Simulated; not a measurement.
# BF2H: molecular dynamics

Aim: follow the molecule's vibrations and see whether its bonds hold. The start is relaxed first. Runs: 150 steps of 0.5 fs under a Langevin thermostat at 300 K; 150 steps of 0.5 fs at constant energy, with velocities drawn for 300 K. SMILES of the start: FBF.

Program: an electronic-structure code. Level of theory: RKS PBE0/def2-SVPD. These are calculated values, not measurements.

### 1 The starting structure

Bond lengths: B1–F2 1.320 Å, B1–F3 1.320 Å, B1–H4 1.190 Å. Angles: F2–B1–F3 120.0°, F2–B1–H4 120.0°, F3–B1–H4 120.0°.

Coordinates:

```xyz
4

B     0.0000    0.0000    0.0000
F     0.0000    0.0000    1.3200
F     1.1431    0.0000   -0.6600
H    -1.0305    0.0000   -0.5950
```

### 2 Relaxing the start

The input, input.yaml:

```yaml
crystal:
  periodic: [false, false, false]
  atoms:
    - { symbol: B, position_ang: [0.0, 0.0, 0.0] }
    - { symbol: F, position_ang: [0.0, 0.0, 1.32] }
    - { symbol: F, position_ang: [1.1431, 0.0, -0.66] }
    - { symbol: H, position_ang: [-1.0305, 0.0, -0.595] }
basis:
  gaussian: { orbitals: def2-SVPD }
hamiltonian:
  xc: pbe0
relax:
  f_tol: 0.02
  max_steps: 40
```

The run is started by

```sh
dft run input.yaml --threads 1 --pin off --max-ram 2048MiB --backend cpu --events-out ev --progress --plain --runs-dir out
```

The program printed, shortened:

```text
Warning: RAYON_NUM_THREADS=1 ignored (pool sized by the plan → 1); use --threads N
[...]
Functional definition: PBE0
[...]
593 factors; their error is unknown
[...]
mean field -6118.71693073 eV, -224.8586997891 hartree, gradient 1.0e-5 eV, S^2 0.000000; 0 other end points of the search recorded, 0 dependent functions left out
[...]
reference -6118.71695996 eV, -224.8587008634 hartree; 12, 12 occupied and 62, 62 virtual orbitals, 593 factors
relax step   1: F+E_penalty+E_count = -6118.71693073 eV  Δ(F+E_penalty+E_count) = +0.000e0 eV  max|allowed force component| = 3.037e-1 eV/Å  Δτ_max = 0.0000 Å  (25 SCF iters, accepted)
[...]
relax step   2: F+E_penalty+E_count = -6118.72316174 eV  Δ(F+E_penalty+E_count) = -6.231e-3 eV  max|allowed force component| = 1.472e-1 eV/Å  Δτ_max = 0.0105 Å  (28 SCF iters, accepted)
[...]
relax step   3: F+E_penalty+E_count = -6118.72516075 eV  Δ(F+E_penalty+E_count) = -1.999e-3 eV  max|allowed force component| = 1.504e-2 eV/Å  Δτ_max = 0.0104 Å  (28 SCF iters, accepted)
593 factors; their error is unknown
[...]
mean field -6118.72516075 eV, -224.8590022368 hartree, gradient 7.1e-6 eV, S^2 0.000000; 1 other end points of the search recorded, 0 dependent functions left out
[...]
reference -6118.72518997 eV, -224.8590033104 hartree; 12, 12 occupied and 62, 62 virtual orbitals, 593 factors
Total energy: -6118.72518997 eV, -224.8590033104 hartree
Atom 0 at    -0.008386     0.000000    -0.004845 Å, force     0.000868    -0.000000     0.000471 eV/Å
Atom 1 at     0.019407    -0.000000     1.312250 Å, force    -0.002795    -0.000000     0.015039 eV/Å
Atom 2 at     1.146152    -0.000000    -0.639318 Å, force     0.011574     0.000000    -0.009925 eV/Å
Atom 3 at    -1.044572    -0.000000    -0.603087 Å, force    -0.009647     0.000000    -0.005585 eV/Å
Dipole moment:    -0.174580    -0.000000    -0.100794 e Å
```

Wall time 4.4 s (1 thread of AMD EPYC 7R43 (Zen 3), shared host); peak memory 0.13 GiB.

The steps of the relaxation:

| step | energy from step 1 (eV) | largest force component (eV/Å) |
| --- | --- | --- |
| 1 | 0.0000 | 0.3037 |
| 2 | -0.0062 | 0.1472 |
| 3 | -0.0082 | 0.0150 |

Step 1 is the start.

After: Bond lengths: B1–F2 1.317 Å, B1–F3 1.317 Å, B1–H4 1.196 Å. Angles: F2–B1–F3 117.6°, F2–B1–H4 121.2°, F3–B1–H4 121.2°.

### 3 Run 1

150 steps of 0.5 fs under a Langevin thermostat at 300 K, from the relaxed start.

The input, input.yaml:

```yaml
crystal:
  periodic: [false, false, false]
  atoms:
    - { symbol: B, position_ang: [-0.008386, 0.0, -0.004845] }
    - { symbol: F, position_ang: [0.019407, 0.0, 1.31225] }
    - { symbol: F, position_ang: [1.146152, 0.0, -0.639318] }
    - { symbol: H, position_ang: [-1.044572, 0.0, -0.603087] }
basis:
  gaussian: { orbitals: def2-SVPD }
hamiltonian:
  xc: pbe0
md:
  timestep: 0.5
  n_steps: 150
  ensemble: nvt_langevin
  temperature: 300.0
  initial_velocities: maxwell_boltzmann
  seed: 145880
  friction: 0.05
```

The run is started by

```sh
dft run input.yaml --threads 1 --pin off --max-ram 2048MiB --backend cpu --events-out ev --progress --plain --runs-dir out
```

The program printed, shortened:

```text
Warning: RAYON_NUM_THREADS=1 ignored (pool sized by the plan → 1); use --threads N
[...]
Functional definition: PBE0
[...]
593 factors; their error is unknown
[...]
mean field -6118.72516077 eV, -224.8590022375 hartree, gradient 8.2e-6 eV, S^2 0.000000; 0 other end points of the search recorded, 0 dependent functions left out
[...]
reference -6118.72518998 eV, -224.8590033110 hartree; 12, 12 occupied and 62, 62 virtual orbitals, 593 factors
md step     0: t =     0.00 fs  T =   225.0 K  F+E_penalty+E_count = -6118.72516077 eV  E_kin = 0.116334 eV  (25 SCF iters)
[...]
md step    19: t =     9.50 fs  T =    79.4 K  F+E_penalty+E_count = -6118.64541190 eV  E_kin = 0.041032 eV  (29 SCF iters)
[...]
md step    38: t =    19.00 fs  T =   264.1 K  F+E_penalty+E_count = -6118.62999765 eV  E_kin = 0.136566 eV  (26 SCF iters)
[...]
md step    57: t =    28.50 fs  T =   318.0 K  F+E_penalty+E_count = -6118.58690835 eV  E_kin = 0.164436 eV  (28 SCF iters)
[...]
md step    74: t =    37.00 fs  T =   358.8 K  F+E_penalty+E_count = -6118.69811332 eV  E_kin = 0.185500 eV  (28 SCF iters)
md step    75: t =    37.50 fs  T =   356.8 K  F+E_penalty+E_count = -6118.69049307 eV  E_kin = 0.184500 eV  (28 SCF iters)
```

### 4 The output, continued: dynamics from the start

Output, continued, shortened:

```text
md step    76: t =    38.00 fs  T =   346.3 K  F+E_penalty+E_count = -6118.68274311 eV  E_kin = 0.179029 eV  (29 SCF iters)
[...]
md step    94: t =    47.00 fs  T =   447.7 K  F+E_penalty+E_count = -6118.67289830 eV  E_kin = 0.231479 eV  (27 SCF iters)
[...]
md step   112: t =    56.00 fs  T =   224.6 K  F+E_penalty+E_count = -6118.64060270 eV  E_kin = 0.116127 eV  (28 SCF iters)
[...]
md step   130: t =    65.00 fs  T =   281.9 K  F+E_penalty+E_count = -6118.69819835 eV  E_kin = 0.145771 eV  (27 SCF iters)
[...]
md step   148: t =    74.00 fs  T =   336.3 K  F+E_penalty+E_count = -6118.59344681 eV  E_kin = 0.173901 eV  (27 SCF iters)
[...]
md step   149: t =    74.50 fs  T =   393.0 K  F+E_penalty+E_count = -6118.59921088 eV  E_kin = 0.203203 eV  (27 SCF iters)
[...]
md step   150: t =    75.00 fs  T =   434.1 K  F+E_penalty+E_count = -6118.60524240 eV  E_kin = 0.224465 eV  (24 SCF iters)
Total energy: -6118.60527139 eV, -224.8545963838 hartree
Atom 0 at    -0.212349    -0.259717     0.057272 Å, force     0.277804     1.035616     1.692057 eV/Å
Atom 1 at    -0.110709     0.169079     1.365586 Å, force    -0.218609    -0.870665    -2.218808 eV/Å
Atom 2 at     0.849074    -0.183297    -0.704512 Å, force     0.482755     0.029168     0.187463 eV/Å
Atom 3 at    -1.205762    -0.614274    -0.478144 Å, force    -0.541949    -0.194119     0.339288 eV/Å
Dipole moment:    -0.164198    -0.100364    -0.125105 e Å
```

It took 2.9 min on 1 thread of AMD EPYC 7R43 (Zen 3), shared host; peak memory 0.12 GiB.

### 5 What the atoms did

One step in 11; energies are changes from step 0:

| time (fs) | T (K) | potential energy change (meV/atom) |
| --- | --- | --- |
| 0.0 | 225 | 0.0 |
| 5.5 | 120 | 13.2 |
| 11.0 | 91 | 18.7 |
| 16.5 | 395 | 14.1 |
| 22.0 | 306 | 32.2 |
| 27.5 | 337 | 37.5 |
| 33.0 | 383 | 13.3 |
| 38.5 | 322 | 12.6 |
| 44.0 | 319 | 18.4 |
| 49.5 | 373 | 14.9 |
| 55.0 | 266 | 22.8 |
| 60.5 | 254 | 9.5 |
| 66.0 | 311 | 8.7 |
| 71.5 | 313 | 34.2 |
| 75.0 | 434 | 30.0 |

time (fs), T (K) and a bar:
```
      0.0        225 ############
      3.5        238 #############
      6.5        146 ######
     10.0         65 
     13.0        299 #################
     16.5        395 ########################
     19.5        240 #############
     23.0        310 ##################
     26.0        324 ###################
     29.5        283 ################
     32.5        354 #####################
     36.0        414 ##########################
     39.0        279 ################
     42.5        288 ################
     45.5        383 #######################
     49.0        351 #####################
     52.0        329 ###################
     55.5        241 #############
     58.5        290 ################
     62.0        297 #################
     65.0        282 ################
     68.5        475 ##############################
     71.5        313 ##################
     75.0        434 ###########################
```

### 6 Positions and forces

Positions (Å) and forces (eV/Å):

```xyz
4
time_fs=9.5 T=79 dE=0.0797
B    -0.016    0.002    0.011    0.712   -0.987   -1.359
F    -0.018    0.029    1.301    0.316    0.360    1.205
F     1.162   -0.033   -0.640   -0.990    0.317    0.556
H    -1.059   -0.189   -0.535   -0.038    0.309   -0.403
4
time_fs=19.0 T=264 dE=0.0952
B     0.003   -0.082   -0.037   -2.187    0.721    1.648
F    -0.039    0.040    1.319    0.387   -0.320   -1.510
F     1.130   -0.053   -0.655    1.082   -0.166   -0.350
H    -1.080   -0.078   -0.620    0.717   -0.236    0.213
4
time_fs=28.0 T=340 dE=0.1422
B    -0.022   -0.147    0.030    0.014    1.032   -1.992
F    -0.040    0.034    1.303    0.144   -0.222    1.359
F     1.107   -0.082   -0.652    0.581   -0.354    0.450
H    -0.971   -0.110   -0.676   -0.739   -0.456    0.183
4
time_fs=37.5 T=357 dE=0.0347
B    -0.050   -0.152   -0.009   -0.124   -0.346    1.303
F    -0.030    0.071    1.310   -0.041    0.054   -0.751
F     1.081   -0.119   -0.647    0.741    0.234   -0.349
H    -1.032   -0.487   -0.562   -0.575    0.059   -0.203
4
time_fs=47.0 T=448 dE=0.0523
B    -0.083   -0.201    0.018   -0.086   -0.897   -0.140
F    -0.042    0.101    1.294    0.228    0.361    0.195
F     1.048   -0.147   -0.681   -0.657    0.158    0.217
H    -1.135   -0.663   -0.391    0.515    0.378   -0.272
4
time_fs=56.0 T=225 dE=0.0846
B    -0.108   -0.242    0.041   -0.138   -0.439   -1.465
F    -0.080    0.160    1.269    0.583    0.487    1.097
F     1.004   -0.182   -0.717   -1.078   -0.068    0.758
H    -1.198   -0.643   -0.327    0.633    0.020   -0.391
4
time_fs=65.5 T=315 dE=0.0303
B    -0.156   -0.253    0.048    0.385    0.490    0.215
F    -0.099    0.200    1.308    0.062   -0.426   -1.023
F     0.930   -0.184   -0.716   -0.280    0.018    0.595
H    -1.159   -0.667   -0.451   -0.167   -0.083    0.212
4
time_fs=75.0 T=434 dE=0.1199
B    -0.212   -0.260    0.057    0.278    1.036    1.692
F    -0.111    0.169    1.366   -0.219   -0.871   -2.219
F     0.849   -0.183   -0.705    0.483    0.029    0.188
H    -1.206   -0.614   -0.478   -0.542   -0.194    0.339
```

On run 1: Against a set 300 K the second half averages 323 K with a spread of 62 K. No bond forms or breaks.

### 7 Run 2

150 steps of 0.5 fs at constant energy, with velocities drawn for 300 K, from the relaxed start. H is given a mass of 10 u.

input.yaml, as its differences from that of step 3:

```diff
@@ -14,6 +14,6 @@
   n_steps: 150
-  ensemble: nvt_langevin
+  ensemble: nve
   temperature: 300.0
   initial_velocities: maxwell_boltzmann
-  seed: 145880
-  friction: 0.05
+  seed: 316234
+  masses: [{ species: H, mass: 10.0 }]
```

The run is started by

```sh
dft run input.yaml --threads 1 --pin off --max-ram 2048MiB --backend cpu --events-out ev --progress --plain --runs-dir out
```

The program printed, shortened:

```text
Warning: RAYON_NUM_THREADS=1 ignored (pool sized by the plan → 1); use --threads N
[...]
Functional definition: PBE0
[...]
593 factors; their error is unknown
[...]
mean field -6118.72516077 eV, -224.8590022375 hartree, gradient 8.2e-6 eV, S^2 0.000000; 0 other end points of the search recorded, 0 dependent functions left out
[...]
reference -6118.72518998 eV, -224.8590033110 hartree; 12, 12 occupied and 62, 62 virtual orbitals, 593 factors
md step     0: t =     0.00 fs  T =   300.0 K  F+E_penalty+E_count = -6118.72516077 eV  E_kin = 0.077556 eV  conserved = -6118.64760477 eV  (25 SCF iters)
[...]
md step    19: t =     9.50 fs  T =   117.4 K  F+E_penalty+E_count = -6118.67784187 eV  E_kin = 0.030354 eV  conserved = -6118.64748801 eV  (28 SCF iters)
[...]
md step    38: t =    19.00 fs  T =   102.9 K  F+E_penalty+E_count = -6118.67402308 eV  E_kin = 0.026612 eV  conserved = -6118.64741139 eV  (22 SCF iters)
[...]
md step    57: t =    28.50 fs  T =    55.3 K  F+E_penalty+E_count = -6118.66168991 eV  E_kin = 0.014291 eV  conserved = -6118.64739841 eV  (28 SCF iters)
[...]
md step    74: t =    37.00 fs  T =   249.6 K  F+E_penalty+E_count = -6118.71208182 eV  E_kin = 0.064521 eV  conserved = -6118.64756081 eV  (29 SCF iters)
md step    75: t =    37.50 fs  T =   237.1 K  F+E_penalty+E_count = -6118.70884369 eV  E_kin = 0.061305 eV  conserved = -6118.64753854 eV  (29 SCF iters)
```

### 8 More of the same log: dynamics from the start

The log, continued, shortened:

```text
md step    76: t =    38.00 fs  T =   221.2 K  F+E_penalty+E_count = -6118.70469424 eV  E_kin = 0.057180 eV  conserved = -6118.64751458 eV  (28 SCF iters)
[...]
md step    94: t =    47.00 fs  T =   192.7 K  F+E_penalty+E_count = -6118.69735102 eV  E_kin = 0.049813 eV  conserved = -6118.64753835 eV  (26 SCF iters)
[...]
md step   112: t =    56.00 fs  T =    99.3 K  F+E_penalty+E_count = -6118.67309839 eV  E_kin = 0.025669 eV  conserved = -6118.64742949 eV  (28 SCF iters)
[...]
md step   130: t =    65.00 fs  T =    82.6 K  F+E_penalty+E_count = -6118.66874701 eV  E_kin = 0.021343 eV  conserved = -6118.64740444 eV  (28 SCF iters)
[...]
md step   148: t =    74.00 fs  T =   175.3 K  F+E_penalty+E_count = -6118.69283981 eV  E_kin = 0.045313 eV  conserved = -6118.64752646 eV  (28 SCF iters)
[...]
md step   149: t =    74.50 fs  T =   157.1 K  F+E_penalty+E_count = -6118.68811727 eV  E_kin = 0.040622 eV  conserved = -6118.64749497 eV  (28 SCF iters)
[...]
md step   150: t =    75.00 fs  T =   138.7 K  F+E_penalty+E_count = -6118.68332646 eV  E_kin = 0.035864 eV  conserved = -6118.64746249 eV  (24 SCF iters)
Total energy: -6118.68335584 eV, -224.8574659346 hartree
Atom 0 at    -0.002182    -0.000260     0.014371 Å, force    -0.560881     0.003781    -1.853231 eV/Å
Atom 1 at     0.019741     0.000054     1.291059 Å, force     0.071833    -0.000941     2.018234 eV/Å
Atom 2 at     1.137953     0.000068    -0.632888 Å, force     0.464697    -0.001257    -0.201820 eV/Å
Atom 3 at    -1.036337     0.000049    -0.595816 Å, force     0.024352    -0.001583     0.036817 eV/Å
Dipole moment:    -0.164398    -0.000220    -0.054840 e Å
```

It took 3.3 min on 1 thread of AMD EPYC 7R43 (Zen 3), shared host; peak memory 0.12 GiB.

### 9 What the atoms did

The trajectory, every 11 steps (energies from step 0):

| time (fs) | T (K) | potential energy change (meV/atom) | total energy change (meV/atom) |
| --- | --- | --- | --- |
| 0.0 | 300 | 0.0 | 0.00 |
| 5.5 | 71 | 14.9 | 0.05 |
| 11.0 | 158 | 9.2 | 0.02 |
| 16.5 | 102 | 12.8 | 0.04 |
| 22.0 | 212 | 5.7 | 0.02 |
| 27.5 | 115 | 12.0 | 0.03 |
| 33.0 | 138 | 10.5 | 0.03 |
| 38.5 | 203 | 6.3 | 0.03 |
| 44.0 | 143 | 10.2 | 0.04 |
| 49.5 | 148 | 9.8 | 0.02 |
| 55.0 | 53 | 16.0 | 0.05 |
| 60.5 | 280 | 1.3 | 0.00 |
| 66.0 | 53 | 16.0 | 0.06 |
| 71.5 | 206 | 6.1 | 0.01 |
| 75.0 | 139 | 10.5 | 0.04 |

time (fs), T (K) and a bar:
```
      0.0        300 ##############################
      3.5        162 ###############
      6.5         55 ####
     10.0        133 ############
     13.0        170 ################
     16.5        102 #########
     19.5        115 ##########
     23.0        246 ########################
     26.0        208 ####################
     29.5         18 
     32.5        106 #########
     36.0        259 ##########################
     39.0        184 ##################
     42.5        120 ###########
     45.5        176 #################
     49.0        164 ################
     52.0         52 ####
     55.5         74 ######
     58.5        240 ########################
     62.0        239 ########################
     65.0         83 #######
     68.5         91 ########
     71.5        206 ####################
     75.0        139 #############
```

### 10 Positions and forces

Positions (Å) and forces (eV/Å):

```xyz
4
time_fs=9.5 T=117 dE=0.0473
B    -0.004   -0.001    0.017   -0.419    0.014   -1.237
F     0.024    0.000    1.331    0.028   -0.004   -0.053
F     1.153    0.000   -0.650   -0.558   -0.004    0.522
H    -1.070    0.000   -0.641    0.949   -0.005    0.768
4
time_fs=19.0 T=103 dE=0.0511
B    -0.021   -0.001   -0.025    0.707    0.010    1.914
F     0.028    0.000    1.339   -0.227   -0.004   -1.737
F     1.139    0.000   -0.642    0.002   -0.003   -0.054
H    -1.033    0.000   -0.627   -0.481   -0.003   -0.124
4
time_fs=28.0 T=83 dE=0.0562
B    -0.006    0.000    0.023   -0.490   -0.004   -2.060
F     0.024    0.000    1.295    0.023    0.001    2.187
F     1.126    0.000   -0.634    0.685    0.002   -0.223
H    -1.018    0.000   -0.611   -0.218    0.002    0.095
4
time_fs=37.5 T=237 dE=0.0163
B    -0.011    0.001   -0.019    0.270   -0.014    1.139
F     0.020    0.000    1.313   -0.059    0.005   -0.480
F     1.140    0.000   -0.636    0.392    0.004   -0.291
H    -1.030    0.000   -0.595   -0.602    0.005   -0.369
4
time_fs=47.0 T=193 dE=0.0278
B    -0.005    0.000   -0.016    0.041   -0.008    0.499
F     0.014    0.000    1.325    0.072    0.003   -1.001
F     1.167    0.000   -0.648   -0.703    0.003    0.336
H    -1.077    0.000   -0.600    0.590    0.003    0.166
4
time_fs=56.0 T=99 dE=0.0521
B     0.005   -0.001    0.012   -0.563    0.009   -1.839
F     0.011    0.000    1.306    0.214   -0.002    0.966
F     1.168    0.000   -0.647   -0.669   -0.003    0.464
H    -1.085    0.000   -0.596    1.018   -0.003    0.409
4
time_fs=65.5 T=65 dE=0.0610
B    -0.013   -0.001   -0.039    0.708    0.014    2.201
F     0.016    0.000    1.306   -0.066   -0.005   -0.861
F     1.145    0.000   -0.631    0.473   -0.004   -0.512
H    -1.030    0.000   -0.570   -1.115   -0.004   -0.828
4
time_fs=75.0 T=139 dE=0.0418
B    -0.002    0.000    0.014   -0.561    0.004   -1.853
F     0.020    0.000    1.291    0.072   -0.001    2.018
F     1.138    0.000   -0.633    0.465   -0.001   -0.202
H    -1.036    0.000   -0.596    0.024   -0.002    0.037
```

On run 2: The temperature starts at 300 K and averages 149 K in the second half, where it ranges from 25 to 280 K. About half is expected from a start at a minimum: kinetic energy passes into potential energy until both shares match. The total energy strays from its start by at most 0.07 meV/atom, 0.7 % of the mean kinetic energy, which is good for a step of 0.5 fs. The bonds all hold.

### 11 Outcome

| quantity | value |
| --- | --- |
| relaxation of the start | 2 moves, 0.008 eV lower |
| run 1: length | 150 steps of 0.5 fs |
| run 1: temperature, first and last step | 225 and 434 K |
| run 1: temperature, second half | mean 323 K, from 215 to 475 K |
| run 1: potential energy, second half | +18 meV/atom from this run's first step |
| run 1: bonds formed or broken | 0 |
| run 2: length | 150 steps of 0.5 fs |
| run 2: temperature, first and last step | 300 and 139 K |
| run 2: temperature, second half | mean 149 K, from 25 to 280 K |
| run 2: potential energy, second half | +10 meV/atom from this run's first step |
| run 2: largest change of the total energy | 0.07 meV/atom |
| run 2: bonds formed or broken | 0 |

In words: Mean temperatures of the second halves: 323 K, 149 K. No bond formed or broke in any run. Averages from a run of 75 fs with 4 atoms are rough.
